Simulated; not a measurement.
Born–Oppenheimer molecular dynamics of CH5B (7 atoms, charge 0, multiplicity 1). It starts at the highest image of a converged band. Of that band: Neighbouring images differ by up to 3.2 eV, so the band resolves the path poorly. A vibrational analysis at the climbing image gives one clearly imaginary mode, 560i cm⁻¹: a first-order saddle point.

Theory: RKS PBE0/def2-SVP.

```json
{
  "ensemble": "NVE (velocity Verlet)",
  "time step": "0.5 fs",
  "steps asked": "200",
  "starting velocities drawn for": "300 K",
  "seed": "7121"
}
```

First frame:

```xyz
7
Properties=species:S:1:pos:R:3
B -0.356 -0.651 0.456
H 0.923 -0.006 0.660
H 0.912 0.601 0.046
C -1.260 -0.087 -0.688
H -2.195 -0.666 -0.721
H -1.516 0.978 -0.540
H -0.769 -0.168 -1.674
```

Task: What does the run give?

Result: The run went to its last step.

```yaml
steps_done: 200
time_covered: 100 fs
mean_temperature_over_the_second_half: 535 K
spread_of_the_potential_energy_over_the_second_half: 1.2 meV per atom
mean_potential_energy_of_the_second_half_above_the_start: -21.6 meV per atom
```

The conserved energy stayed within 0.098 meV per atom of its start (net change 0.042 meV per atom), so the integration is sound. The kinetic energy rose, since the run started high on the potential surface and went downhill. It ends in pieces (CH3B + H2), so much of that is their flight and rotation, not heat. A run of 0.1 ps of so small a system gives no equilibrium averages. The orbitals stay closed-shell, which can raise the energy where a bond breaks towards radicals; this wasn't checked here.

Task: What happens to the structure?

Result: Between its relaxed ends the band would form H2–H3 and break B1–H2, B1–H3. These pairs go: H2–H3 0.86 → 0.77 Å, B1–H2 1.45 → 6.07 Å, B1–H3 1.83 → 6.58 Å. In the last frame they stand as after the step (other bonds may differ from the relaxed reactants and products). It ends as CH3B + H2. Pairs count as bonded within 1.25 times the sum of covalent radii (0.12 Å more for H–H). This is one draw of velocities; another would differ in detail.

Task: How do temperature and energy run in time?

Result: 
| time (fs) | T (K) | potential energy less start (eV) | conserved less start (meV/atom) |
| --- | --- | --- | --- |
| 0 | 300 | 0.000 | 0.00 |
| 8 | 89 | 0.137 | 0.10 |
| 16 | 230 | 0.045 | 0.03 |
| 24 | 352 | -0.033 | 0.09 |
| 32 | 462 | -0.105 | 0.04 |
| 40 | 488 | -0.121 | 0.09 |
| 48 | 572 | -0.176 | 0.03 |
| 56 | 527 | -0.146 | 0.08 |
| 64 | 538 | -0.154 | 0.04 |
| 72 | 544 | -0.158 | 0.06 |
| 80 | 526 | -0.146 | 0.05 |
| 88 | 528 | -0.147 | 0.07 |
| 96 | 537 | -0.153 | 0.06 |

Run time: 3.1 min on 1 thread of Arm Neoverse V1, on a shared host, peak memory 0.092 GiB.
